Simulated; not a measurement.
## Molecular dynamics of ClH7Si2

Input file:

```yaml
crystal:
  periodic: [false, false, false]
  atoms:
    - { symbol: Si, position_ang: [-0.8275, 0.0583, -0.4732] }
    - { symbol: H, position_ang: [-0.1632, -1.6678, -0.1376] }
    - { symbol: H, position_ang: [-1.2298, 1.2712, -1.2349] }
    - { symbol: H, position_ang: [-2.1021, -0.6549, -0.4445] }
    - { symbol: Si, position_ang: [0.6718, 0.7812, 1.134] }
    - { symbol: H, position_ang: [0.2625, -1.8472, -0.998] }
    - { symbol: Cl, position_ang: [0.4331, -0.8313, -2.425] }
    - { symbol: H, position_ang: [-0.0435, 0.8551, 2.4117] }
    - { symbol: H, position_ang: [1.8307, -0.0944, 1.3171] }
    - { symbol: H, position_ang: [1.1679, 2.13, 0.8502] }
magnetization:
  spin_polarized: true
basis:
  gaussian: { orbitals: STO-3G }
hamiltonian:
  xc: lda
md:
  timestep: 0.5
  n_steps: 150
  ensemble: nve
  temperature: 300.0
  initial_velocities: maxwell_boltzmann
  seed: 184684
```

Command:

```bash
$ dft run input.yaml --threads 1 --pin off --max-ram 2048MiB --backend cpu --events-out ev --progress --plain --runs-dir out
```

It starts from a rough guess of a transition structure, not a stationary point.

Output, in part (one step line in 3, the closing report, with atoms numbered from 0):

```
md step     0: t =     0.00 fs  T =   300.0 K  F+E_penalty+E_count = -27961.59938155 eV  E_kin = 0.310224 eV  conserved = -27961.28915756 eV  (24 SCF iters)
md step     3: t =     1.50 fs  T =   568.9 K  F+E_penalty+E_count = -27961.87951929 eV  E_kin = 0.588338 eV  conserved = -27961.29118119 eV  (24 SCF iters)
md step     6: t =     3.00 fs  T =   852.0 K  F+E_penalty+E_count = -27962.18227376 eV  E_kin = 0.880986 eV  conserved = -27961.30128803 eV  (21 SCF iters)
md step     9: t =     4.50 fs  T =   809.6 K  F+E_penalty+E_count = -27962.12244530 eV  E_kin = 0.837140 eV  conserved = -27961.28530539 eV  (21 SCF iters)
md step    12: t =     6.00 fs  T =  1203.7 K  F+E_penalty+E_count = -27962.54364733 eV  E_kin = 1.244773 eV  conserved = -27961.29887414 eV  (22 SCF iters)
md step    15: t =     7.50 fs  T =  1090.4 K  F+E_penalty+E_count = -27962.41588091 eV  E_kin = 1.127561 eV  conserved = -27961.28831963 eV  (22 SCF iters)
md step    18: t =     9.00 fs  T =  1461.9 K  F+E_penalty+E_count = -27962.80397490 eV  E_kin = 1.511671 eV  conserved = -27961.29230426 eV  (21 SCF iters)
md step    21: t =    10.50 fs  T =  1751.1 K  F+E_penalty+E_count = -27963.11445825 eV  E_kin = 1.810726 eV  conserved = -27961.30373179 eV  (21 SCF iters)
md step    24: t =    12.00 fs  T =  1774.6 K  F+E_penalty+E_count = -27963.12965313 eV  E_kin = 1.835054 eV  conserved = -27961.29459959 eV  (22 SCF iters)
md step    27: t =    13.50 fs  T =  1973.6 K  F+E_penalty+E_count = -27963.33618604 eV  E_kin = 2.040861 eV  conserved = -27961.29532530 eV  (20 SCF iters)
md step    30: t =    15.00 fs  T =  1840.1 K  F+E_penalty+E_count = -27963.19008306 eV  E_kin = 1.902853 eV  conserved = -27961.28723021 eV  (20 SCF iters)
md step    33: t =    16.50 fs  T =  2294.3 K  F+E_penalty+E_count = -27963.67136925 eV  E_kin = 2.372493 eV  conserved = -27961.29887576 eV  (22 SCF iters)
md step    36: t =    18.00 fs  T =  2178.5 K  F+E_penalty+E_count = -27963.53809989 eV  E_kin = 2.252715 eV  conserved = -27961.28538472 eV  (22 SCF iters)
md step    39: t =    19.50 fs  T =  2543.8 K  F+E_penalty+E_count = -27963.93710719 eV  E_kin = 2.630498 eV  conserved = -27961.30660932 eV  (21 SCF iters)
md step    42: t =    21.00 fs  T =  2373.1 K  F+E_penalty+E_count = -27963.74373662 eV  E_kin = 2.453978 eV  conserved = -27961.28975873 eV  (22 SCF iters)
md step    45: t =    22.50 fs  T =  2420.2 K  F+E_penalty+E_count = -27963.79228001 eV  E_kin = 2.502633 eV  conserved = -27961.28964690 eV  (22 SCF iters)
md step    48: t =    24.00 fs  T =  2702.2 K  F+E_penalty+E_count = -27964.10130870 eV  E_kin = 2.794283 eV  conserved = -27961.30702605 eV  (21 SCF iters)
md step    51: t =    25.50 fs  T =  2386.0 K  F+E_penalty+E_count = -27963.75171379 eV  E_kin = 2.467338 eV  conserved = -27961.28437598 eV  (19 SCF iters)
md step    54: t =    27.00 fs  T =  2565.8 K  F+E_penalty+E_count = -27963.95296702 eV  E_kin = 2.653242 eV  conserved = -27961.29972528 eV  (19 SCF iters)
md step    57: t =    28.50 fs  T =  2130.9 K  F+E_penalty+E_count = -27963.49100014 eV  E_kin = 2.203530 eV  conserved = -27961.28747018 eV  (20 SCF iters)
md step    60: t =    30.00 fs  T =  2259.2 K  F+E_penalty+E_count = -27963.63235805 eV  E_kin = 2.336194 eV  conserved = -27961.29616450 eV  (20 SCF iters)
md step    63: t =    31.50 fs  T =  1982.8 K  F+E_penalty+E_count = -27963.34364482 eV  E_kin = 2.050349 eV  conserved = -27961.29329599 eV  (20 SCF iters)
md step    66: t =    33.00 fs  T =  1986.2 K  F+E_penalty+E_count = -27963.35913631 eV  E_kin = 2.053934 eV  conserved = -27961.30520243 eV  (19 SCF iters)
md step    69: t =    34.50 fs  T =  1721.6 K  F+E_penalty+E_count = -27963.07103693 eV  E_kin = 1.780269 eV  conserved = -27961.29076837 eV  (20 SCF iters)
md step    72: t =    36.00 fs  T =  1573.0 K  F+E_penalty+E_count = -27962.91446940 eV  E_kin = 1.626604 eV  conserved = -27961.28786495 eV  (20 SCF iters)
md step    75: t =    37.50 fs  T =  1917.9 K  F+E_penalty+E_count = -27963.28834612 eV  E_kin = 1.983298 eV  conserved = -27961.30504855 eV  (18 SCF iters)
md step    78: t =    39.00 fs  T =  1657.2 K  F+E_penalty+E_count = -27962.99263941 eV  E_kin = 1.713720 eV  conserved = -27961.27891938 eV  (20 SCF iters)
md step    81: t =    40.50 fs  T =  2075.5 K  F+E_penalty+E_count = -27963.44881598 eV  E_kin = 2.146244 eV  conserved = -27961.30257192 eV  (20 SCF iters)
md step    84: t =    42.00 fs  T =  1811.5 K  F+E_penalty+E_count = -27963.16096904 eV  E_kin = 1.873191 eV  conserved = -27961.28777759 eV  (20 SCF iters)
md step    87: t =    43.50 fs  T =  2062.7 K  F+E_penalty+E_count = -27963.42672917 eV  E_kin = 2.133037 eV  conserved = -27961.29369234 eV  (19 SCF iters)
md step    90: t =    45.00 fs  T =  2103.5 K  F+E_penalty+E_count = -27963.47578686 eV  E_kin = 2.175233 eV  conserved = -27961.30055374 eV  (21 SCF iters)
md step    93: t =    46.50 fs  T =  2116.1 K  F+E_penalty+E_count = -27963.48978652 eV  E_kin = 2.188250 eV  conserved = -27961.30153674 eV  (22 SCF iters)
md step    96: t =    48.00 fs  T =  2054.1 K  F+E_penalty+E_count = -27963.41730703 eV  E_kin = 2.124145 eV  conserved = -27961.29316209 eV  (18 SCF iters)
md step    99: t =    49.50 fs  T =  1838.0 K  F+E_penalty+E_count = -27963.18804023 eV  E_kin = 1.900659 eV  conserved = -27961.28738088 eV  (19 SCF iters)
md step   102: t =    51.00 fs  T =  2181.1 K  F+E_penalty+E_count = -27963.55801302 eV  E_kin = 2.255399 eV  conserved = -27961.30261433 eV  (18 SCF iters)
md step   105: t =    52.50 fs  T =  1880.7 K  F+E_penalty+E_count = -27963.22337418 eV  E_kin = 1.944832 eV  conserved = -27961.27854210 eV  (20 SCF iters)
md step   108: t =    54.00 fs  T =  2252.5 K  F+E_penalty+E_count = -27963.63444928 eV  E_kin = 2.329312 eV  conserved = -27961.30513770 eV  (20 SCF iters)
md step   111: t =    55.50 fs  T =  1941.3 K  F+E_penalty+E_count = -27963.29557880 eV  E_kin = 2.007413 eV  conserved = -27961.28816626 eV  (20 SCF iters)
md step   114: t =    57.00 fs  T =  2072.1 K  F+E_penalty+E_count = -27963.43403623 eV  E_kin = 2.142744 eV  conserved = -27961.29129252 eV  (24 SCF iters)
md step   117: t =    58.50 fs  T =  2237.8 K  F+E_penalty+E_count = -27963.61912846 eV  E_kin = 2.314114 eV  conserved = -27961.30501416 eV  (23 SCF iters)
md step   120: t =    60.00 fs  T =  2124.9 K  F+E_penalty+E_count = -27963.49204512 eV  E_kin = 2.197332 eV  conserved = -27961.29471342 eV  (23 SCF iters)
md step   123: t =    61.50 fs  T =  2214.2 K  F+E_penalty+E_count = -27963.58524718 eV  E_kin = 2.289646 eV  conserved = -27961.29560103 eV  (24 SCF iters)
md step   126: t =    63.00 fs  T =  1941.4 K  F+E_penalty+E_count = -27963.29458934 eV  E_kin = 2.007546 eV  conserved = -27961.28704299 eV  (24 SCF iters)
md step   129: t =    64.50 fs  T =  2279.1 K  F+E_penalty+E_count = -27963.65659942 eV  E_kin = 2.356808 eV  conserved = -27961.29979111 eV  (23 SCF iters)
md step   132: t =    66.00 fs  T =  2028.8 K  F+E_penalty+E_count = -27963.38121208 eV  E_kin = 2.097958 eV  conserved = -27961.28325446 eV  (23 SCF iters)
md step   135: t =    67.50 fs  T =  2316.4 K  F+E_penalty+E_count = -27963.70217040 eV  E_kin = 2.395384 eV  conserved = -27961.30678643 eV  (25 SCF iters)
md step   138: t =    69.00 fs  T =  2003.4 K  F+E_penalty+E_count = -27963.36083723 eV  E_kin = 2.071697 eV  conserved = -27961.28914010 eV  (20 SCF iters)
md step   141: t =    70.50 fs  T =  1990.3 K  F+E_penalty+E_count = -27963.34785690 eV  E_kin = 2.058087 eV  conserved = -27961.28976960 eV  (20 SCF iters)
md step   144: t =    72.00 fs  T =  2191.8 K  F+E_penalty+E_count = -27963.57343373 eV  E_kin = 2.266544 eV  conserved = -27961.30688971 eV  (22 SCF iters)
md step   147: t =    73.50 fs  T =  1872.2 K  F+E_penalty+E_count = -27963.22291086 eV  E_kin = 1.936006 eV  conserved = -27961.28690503 eV  (23 SCF iters)
md step   150: t =    75.00 fs  T =  1987.0 K  F+E_penalty+E_count = -27963.35294127 eV  E_kin = 2.054668 eV  conserved = -27961.29827310 eV  (24 SCF iters)
Total energy: -27963.35297016 eV, -1027.6342674121 hartree
Atom 0 at    -0.842722     0.263475    -0.720958 Å, force     1.605857     0.194126    -0.390296 eV/Å
Atom 1 at     1.856630    -7.577404     2.729680 Å, force     1.023326    -1.903812    -0.828420 eV/Å
Atom 2 at    -1.290887     1.512970    -1.377994 Å, force     0.268997    -0.345888     0.453404 eV/Å
Atom 3 at    -2.040471    -0.574765    -0.734964 Å, force     0.207924    -0.102090     0.461917 eV/Å
Atom 4 at     0.677624     0.782677     1.164134 Å, force    -1.044949    -0.765364    -2.581327 eV/Å
Atom 5 at     2.208985    -8.232869     2.444438 Å, force    -1.023317     1.903711     0.828460 eV/Å
Atom 6 at     0.323539    -0.647205    -2.408786 Å, force    -0.897598     0.793224     1.764309 eV/Å
Atom 7 at     0.198972     1.415930     2.397967 Å, force    -0.133437     0.039964    -0.578360 eV/Å
Atom 8 at     1.428129    -0.411026     1.541844 Å, force    -0.111968     0.208426    -0.131980 eV/Å
Atom 9 at     1.476112     1.627031     0.256261 Å, force     0.105165    -0.022297     1.002293 eV/Å
Dipole moment:    -0.230231     0.316758     0.771271 e Å
```

The run went to its last step. The conserved energy stayed within 1.8 meV per atom of its start (net change -0.91 meV per atom), so the integration is sound. The kinetic energy rose, since the run started high on the potential surface and went downhill. It ends in pieces (ClH5Si2 + H2), so much of that is their flight and rotation, not heat. A run of 0.075 ps of so small a system gives no equilibrium averages. The orbitals were unrestricted but ended closed-shell. Limits of this set-up: minimal basis.

The planned step would form Si1–Cl7, H2–H6 and break Si1–H2, H6–Cl7. These pairs go: Si1–Cl7 2.49 → 2.24 Å, H2–H6 0.98 → 0.80 Å, Si1–H2 1.88 → 8.98 Å, H6–Cl7 1.76 → 9.20 Å. In the last frame they stand as after the step (other bonds may differ from the relaxed reactants and products). It ends as ClH5Si2 + H2. Pairs count as bonded within 1.25 times the sum of covalent radii (0.12 Å more for H–H).

Last frame:

```xyz
10
Properties=species:S:1:pos:R:3
Si -0.843 0.264 -0.721
H 1.857 -7.577 2.730
H -1.291 1.513 -1.378
H -2.041 -0.575 -0.735
Si 0.678 0.783 1.164
H 2.209 -8.233 2.444
Cl 0.324 -0.647 -2.409
H 0.199 1.416 2.398
H 1.428 -0.411 1.542
H 1.476 1.627 0.256
```

Run time: 3.3 min on 1 thread of Arm Neoverse V1 (shared host), peak memory 0.094 GiB.
